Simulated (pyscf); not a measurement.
Thermochemistry of product channels of `[SiH3][Si]([SiH3])=[Ge]([SiH3])[SiH3]` + `[H][H]` on the singlet surface, in eV, from ωB97M-D3(BJ)/def2-TZVP energies (ideal gas, 1 atm, RRHO with modes under 100 cm⁻¹ raised to 100, one conformer, R ln 2 for chiral ones without a mode under 150 cm⁻¹). PySCF, gas phase, ωB97X-D3(BJ)/def2-SVP geometries.

```csv
products,ΔE,ΔH(298 K),ΔG(900 K),ΔG(1200 K)
`[SiH3][Si][SiH3]` [singlet] + `[SiH3][GeH2][SiH3]`,+0.88,+0.87,+0.49,___
`[SiH3][SiH2][SiH3]` + `[SiH3][Ge][SiH3]` [singlet],___,+0.22,-0.19,-0.29
```

Problem. Fill in the missing entries.

Solution. 
- `[SiH3][Si][SiH3]` [singlet] + `[SiH3][GeH2][SiH3]`, ΔG(1200 K): +0.39
- `[SiH3][SiH2][SiH3]` + `[SiH3][Ge][SiH3]` [singlet], ΔE: +0.23

These are energies of the channels, which say nothing of barriers. H₃Si–Si:–SiH₃ [singlet] lies 0.69 eV over its isomer cyclic H₆Si₃ (SMILES [SiH2]1[SiH2][SiH2]1) (electronic energy, ωB97M-D3(BJ)/def2-TZVP). Elements up to Kr have no core potential and no relativistic terms here.
